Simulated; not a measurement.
Reaction (formal hydrolysis of a C–F bond): `FC1COC1` + H₂O → `OC1COC1` + H–F

Calculated with an electronic-structure code (gas phase, PBE0-D4/def2-TZVP geometries, no zero-point term in ΔE). CCSD(T)/CBS is the MP2 limit (def2-TZVPP, def2-QZVPP) plus CCSD(T) − MP2 in def2-TZVPP, frozen cores. This one scheme is used for every species. DFT in def2-TZVPP. B3LYP here is the variant with VWN-RPA as its local correlation; programs differ in this. Each species was taken in one conformer, which may not be the lowest.

(1) Is it downhill or uphill in electronic energy at CCSD(T)/CBS, and by how much? (Estimate.)

(2) What do these levels give: PBE-D4, r2SCAN-D4, PBE0-D4, B3LYP-D4, ωB97X-V, ωB97M-V, B2PLYP, SCS-MP2/def2-TZVPP, CCSD/def2-TZVPP, HF/def2-QZVPP, MP2/CBS(def2), CCSD/CBS(def2)? (An estimate is asked.)

Largest T1 diagnostic among the species: 0.011.

Results:

(1) The program gave: Nearly level: ΔE = +0.4 kcal/mol.

(2) The program gave: PBE-D4 1.3, r2SCAN-D4 2.0, PBE0-D4 1.0, B3LYP-D4 1.8, ωB97X-V 1.8, ωB97M-V 1.7, B2PLYP 1.6, SCS-MP2/def2-TZVPP 0.4, CCSD/def2-TZVPP 0.8, HF/def2-QZVPP 2.9, MP2/CBS(def2) -0.6, CCSD/CBS(def2) 0.6 kcal/mol.

The D4 term adds −0.8 kcal/mol with B3LYP and −0.4 kcal/mol with PBE0; it sums over pairs of atoms, weighted by their polarisabilities, and B3LYP, whose exchange is more repulsive, gets the larger term. In def2-TZVPP, CCSD(T) changes the Hartree–Fock value by −2.4 kcal/mol (the triples alone add −0.3 kcal/mol) and MP2 changes it by −3.4 kcal/mol.

Wall times of runs on species here (2 to 11 atoms): B97M-V/def2-TZVPP single point (2 runs), 0.45 to 0.55 s each on 2 threads; CCSD(T)/def2-TZVPP single point (4 runs), 0.25 to 78 s each on 2 to 4 threads. They ran on Arm Neoverse V2 or Intel Xeon Platinum 8581C (where recorded). Some hosts were shared, so the times are rough. The program was a development build.
